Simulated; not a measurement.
Input:

```yaml
crystal:
  periodic: [false, false, false]
  atoms:
    - { symbol: C, position_ang: [-1.1486, -1.6248, 2.1323] }
    - { symbol: C, position_ang: [-0.5398, -1.1338, 0.8943] }
    - { symbol: C, position_ang: [-0.0201, -0.7585, -0.1213] }
    - { symbol: C, position_ang: [0.757, -0.2966, -1.3362] }
    - { symbol: O, position_ang: [1.4792, 0.8477, -1.1068] }
    - { symbol: C, position_ang: [0.7008, 2.06, -1.0275] }
    - { symbol: H, position_ang: [-0.5053, -2.2165, 2.7135] }
    - { symbol: H, position_ang: [-1.46017, -0.59902, 1.12888] }
    - { symbol: H, position_ang: [-1.4823, -0.7097, 2.7836] }
    - { symbol: H, position_ang: [1.3661, -1.0896, -1.6576] }
    - { symbol: H, position_ang: [-0.0432, -0.1187, -2.1194] }
    - { symbol: H, position_ang: [0.0088, 2.0147, -0.1792] }
    - { symbol: H, position_ang: [0.1227, 2.2343, -1.9856] }
    - { symbol: H, position_ang: [1.3533, 2.8976, -0.8428] }
basis:
  gaussian: { orbitals: "6-31G" }
hamiltonian:
  xc: pbe0
  dispersion: d4
relax:
  f_tol: 0.02
  max_steps: 50
```

Run as:

```bash
$ dft run input.yaml --threads 1 --pin off --max-ram 2048MiB --backend cpu --events-out ev --progress --plain --runs-dir out
```

Hardware: 1 thread of Arm Neoverse N1, on a shared host.

Question: Roughly how long does this run take, and how much memory?

Answer: 2.2 min, with a peak of 0.17 GiB, for 17 ionic steps.
